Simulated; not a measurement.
Lattice parameter a (Å) of 28 elemental solids other than molecular ones, computed with PBE (PAW) and with HSE06 (PAW). The set holds measured phases with no doubt noted on the run or the magnetic state but for the caveats below. 50 more of the class have both values but aren't in it, for one of these reasons: built or high-temperature cells, doubts on the run or the magnetic state, unlike cells, values of zero, layered or molecular crystals, cells that aren't cubic. Solids without a value at one level (not run, failed, or a magnetic order lost), or held back for tests, aren't counted.

All rows, in order of the shift (worked out from unrounded values):

| solid | PBE | HSE06 | shift (%) |
|---|---|---|---|
| grey tin (α-Sn) | 6.655 | 6.556 | -1.49 |
| fcc Rh | 3.830 | 3.779 | -1.33 |
| diamond-structure Ge | 5.761 | 5.685 | -1.32 |
| fcc Ir | 3.871 | 3.825 | -1.19 |
| bcc V | 2.997 | 2.962 | -1.15 |
| fcc Pt | 3.970 | 3.926 | -1.12 |
| fcc Pd | 3.943 | 3.909 | -0.86 |
| fcc Pb | 5.040 | 4.998 | -0.84 |
| bcc Mo | 3.161 | 3.136 | -0.77 |
| fcc Au | 4.158 | 4.126 | -0.76 |
| diamond | 3.572 | 3.546 | -0.73 |
| bcc W | 3.184 | 3.163 | -0.64 |
| diamond-structure Si | 5.470 | 5.440 | -0.56 |
| fcc Al | 4.040 | 4.019 | -0.52 |
| bcc Nb | 3.310 | 3.296 | -0.42 |
| bcc Ta | 3.319 | 3.306 | -0.39 |
| fcc Ni | 3.519 | 3.511 | -0.24 |
| fcc Ag | 4.147 | 4.140 | -0.19 |
| fcc Cu | 3.629 | 3.633 | +0.10 |
| bcc Na | 4.197 | 4.225 | +0.68 |
| bcc Li | 3.435 | 3.463 | +0.82 |
| bcc K | 5.284 | 5.331 | +0.89 |
| bcc Rb | 5.670 | 5.728 | +1.03 |
| fcc Ca | 5.526 | 5.591 | +1.17 |
| bcc Cs | 6.162 | 6.247 | +1.38 |
| fcc Sr | 6.030 | 6.119 | +1.48 |
| bcc Ba | 5.021 | 5.123 | +2.03 |
| bcc Fe | 2.831 | 2.912 | +2.85 |

The shift from PBE to HSE06 has a median of -0.47 %, and eight in ten lie between -1.23 % and +1.41 %; HSE06 is the larger in 10 of 28.

The program's runs of these crystals have no spin polarisation, but for bcc Fe, fcc Ni. A magnetic state wasn't tried for fcc Pd, bcc V, fcc Pt, fcc Rh with meta-GGA or hybrid levels, which favour moments.

Density-functional runs with spin start from parallel moments for bcc Fe, parallel moments for fcc Ni.

Spin–orbit coupling is left out, also for the solids with elements from indium on (bcc Ta, fcc Pt, bcc Ba, grey tin (α-Sn), bcc W, fcc Ir, bcc Cs, fcc Pb, fcc Au); its size isn't shown.

Caveats: the gap of the solid is closed in this run (PBE: diamond-structure Ge). The program's density-functional and Hartree–Fock values are scalar-relativistic unless marked +SOC, with PAW data made under PBE.
